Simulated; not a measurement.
Voigt–Reuss–Hill bulk modulus of SiC (P6₃mc, No. 186, 12 atoms in the cell) at several levels of theory

No measured value is used here.

```tsv
level (code)	value (GPa)	cell (Å³/atom)
LDA	230	10.14
PBE	___	10.50
PBEsol	222	10.33
r²SCAN	228	10.33
```

**Question.** Some entries are withheld; supply them.

**Answer.** 
- PBE, value (GPa): 213

LDA, PBE, PBEsol, r²SCAN: the relaxation could not lower the start's symmetry, so the cell can be a saddle point above a distorted one. Each level is taken at its own relaxed cell. Cutoffs differ between the levels. The program's density-functional and Hartree–Fock values are scalar-relativistic unless marked +SOC, with PAW data made under PBE.
